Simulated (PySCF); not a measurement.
**The first ionisation energy along the noble gases**

Calculated with PySCF 2.14 from differences of total energies of unrestricted determinants, without spin-orbit coupling. Values in eV. The last column holds reference values (NIST; (s) semi-empirical, (t) theoretical, else measured). Unmarked ones compare directly (S terms, centres of terms, or small fine structure); those marked * lie between the lowest fine-structure levels and include a spin-orbit shift.

| element | configurations | UHF | MP2 (valence) | SCS-MP2 (valence) | CCSD (valence) | LDA | PBE0 | reference |
| --- | --- | --- | --- | --- | --- | --- | --- | --- |
| He (aug-cc-pVTZ, non-relativistic) | 1s2 → 1s1 | 23.463 | 24.378 | 24.561 | 24.536 | 24.308 | 24.456 | 24.587 |
| Ne (aug-cc-pVTZ, non-relativistic) | [Ne] → [He] 2s2 2p5 | 19.693 | 21.664 | 21.516 | 21.392 | 22.212 | 21.473 | 21.597 |
| Ar (aug-cc-pV(T+d)Z, non-relativistic) | [Ar] → [Ne] 3s2 3p5 | 14.563 | 15.745 | 15.641 | 15.554 | 15.999 | 15.725 | 15.819 |
| Kr (aug-cc-pVTZ-PP with ECP10MDF, ECP) | [Kr] → [Ar] 3d10 4s2 4p5 | 13.053 | 14.039 | 13.954 | 13.911 | 14.295 | 14.051 | 14.222 |
| Xe (aug-cc-pVTZ-PP with ECP28MDF, ECP) | [Xe] → [Kr] 4d10 5s2 5p5 | 11.465 | 12.307 | 12.236 | 12.202 | 12.611 | 12.394 | 12.565 |
| Rn (aug-cc-pVTZ-PP with ECP60MDF, ECP) | [Rn] → [Xe] 4f14 5d10 6s2 6p5 | 10.769 | 11.545 | 11.486 | 11.474 | 11.924 | 11.679 | 10.748 * |

| method | elements | mean error (eV) | mean absolute error (eV) | largest error (eV) |
| --- | --- | --- | --- | --- |
| UHF | 5 | -1.310 | 1.310 | -1.904 |
| MP2 (valence) | 5 | -0.131 | 0.158 | -0.258 |
| SCS-MP2 (valence) | 5 | -0.176 | 0.176 | -0.329 |
| CCSD (valence) | 5 | -0.239 | 0.239 | -0.363 |
| LDA | 5 | 0.127 | 0.239 | 0.615 |
| PBE0 | 5 | -0.138 | 0.138 | -0.172 |

Errors include the incompleteness of the basis and the frozen core.

"Valence" correlates the outer s and p shells and, in groups 3 to 12 and the f block, the outer d or f shell, open or full, or the next shell where the ion has no valence electron left; the wider scheme adds the next inner shell.
